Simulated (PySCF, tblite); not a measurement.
Isomers of C4H6N (doublet state). Calculated harmonic vibrations of the isolated species, GFN2-xTB (tblite), most abundant isotopes, no scaling. This tight-binding method is rough: wavenumbers can miss measured ones by several per cent, in bad cases by 10 to 20. One conformer each. Open shells enter through the occupations alone, without spin polarisation, and single modes of such species can be off by tens of per cent.

Electronic energies: B3LYP/pcH-1 single points on the GFN2-xTB geometries (PySCF, gas phase).

| SMILES | electronic energy, lowest = 0 (kcal/mol) |
| --- | --- |
| [CH2]/C=C\N=C | 20.2 |
| C[C](C)C#N | 0.0 |
| C#C[C@H](C)[NH] | 56.1 |

Task: How do GFN2-xTB zero-point energies change the relative energies?

Result: 
```json
{"SMILES": "C[C](C)C#N", "ZPE (kcal/mol)": "54.4", "of it from modes above 1550 cm⁻¹": "28.8", "electronic (kcal/mol)": "0.0", "with ZPE, lowest = 0 (kcal/mol)": "0.0", "lowest mode (cm⁻¹)": "51", "rings": "0"}
{"SMILES": "[CH2]/C=C\\N=C", "ZPE (kcal/mol)": "53.5", "of it from modes above 1550 cm⁻¹": "28.4", "electronic (kcal/mol)": "20.2", "with ZPE, lowest = 0 (kcal/mol)": "19.3", "lowest mode (cm⁻¹)": "151", "rings": "0"}
{"SMILES": "C#C[C@H](C)[NH]", "ZPE (kcal/mol)": "53.2", "of it from modes above 1550 cm⁻¹": "29.8", "electronic (kcal/mol)": "56.1", "with ZPE, lowest = 0 (kcal/mol)": "54.9", "lowest mode (cm⁻¹)": "157", "rings": "0"}
```

The zero-point energies span 1.2 kcal/mol, from `C#C[C@H](C)[NH]` to `C[C](C)C#N`. The order is unchanged.

Task: And how do the electronic energies of GFN2-xTB itself compare?

Result: `C[C](C)C#N` 0.0; `[CH2]/C=C\N=C` 10.0; `C#C[C@H](C)[NH]` 49.0 kcal/mol, lowest = 0. Against the energies above, taken from the same isomer `C[C](C)C#N`, the largest difference is 10.2 kcal/mol.

Task: What do entropy and thermal enthalpy add at 298.15 K and 1 bar (rigid rotor, harmonic oscillator, one conformer each)?

Result: 
```
         SMILES  point group  symmetry number  S (cal/(mol K))  H − H(0) (kcal/mol)  ZPE + H − H(0) − TS (kcal/mol)
     C[C](C)C#N          C2v                2             80.1                 4.76                            35.3
  [CH2]/C=C\N=C           C1                1             75.5                 4.25                            35.3
C#C[C@H](C)[NH]           C1                1             78.1                 4.63                            34.5
```

S holds R ln(2S + 1) for the spin.

Wall time of the runs with 11 atoms in the input: PySCF (3 runs), 20 to 29 s each. They ran on one thread of Arm Neoverse V1 or Arm Neoverse V2. The hosts were shared, so the times are rough.
